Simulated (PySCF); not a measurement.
The molecule CS, closed-shell singlet (the spin of the measured ground state).

Seven points along R, fitted to fifth degree in 1/R; most abundant isotopes. Runs in def2 and cc sets follow the lowest solution found near the PBE0 minimum. The singlet is held restricted.

Rows in 6-31G* carry no dispersion term and start afresh at each structure (6-31G* with six Cartesian d functions). MP2/6-31G* freezes PySCF's default core.

Run with PySCF for 6-31G* rows. Each number belongs to the level named beside it.

Energies at MP2/6-31G*:

```json
[
 {"R (Å)": "1.422175", "E (hartree)": "-435.52310991"},
 {"R (Å)": "1.460405", "E (hartree)": "-435.53397350"},
 {"R (Å)": "1.495577", "E (hartree)": "-435.53983551"},
 {"R (Å)": "1.535337", "E (hartree)": "-435.54253964"},
 {"R (Å)": "1.575097", "E (hartree)": "-435.54184472"},
 {"R (Å)": "1.620973", "E (hartree)": "-435.53767972"},
 {"R (Å)": "1.674496", "E (hartree)": "-435.52930233"}
]
```

**Question.** With a reduced mass of 8.7252 u, find the minimum, the force constant and the constants.

**Answer.** A fifth-degree polynomial in 1/R puts the minimum at r_e = 1.5460 Å with force constant 882 N/m. Then ω_e = (1/2πc)√(k/μ) = 1310 cm⁻¹ and B_e = h/(8π²cμr_e²) = 0.8083 cm⁻¹; the cubic and quartic terms give α_e = 0.0054 and ω_e x_e = 5.6 cm⁻¹.
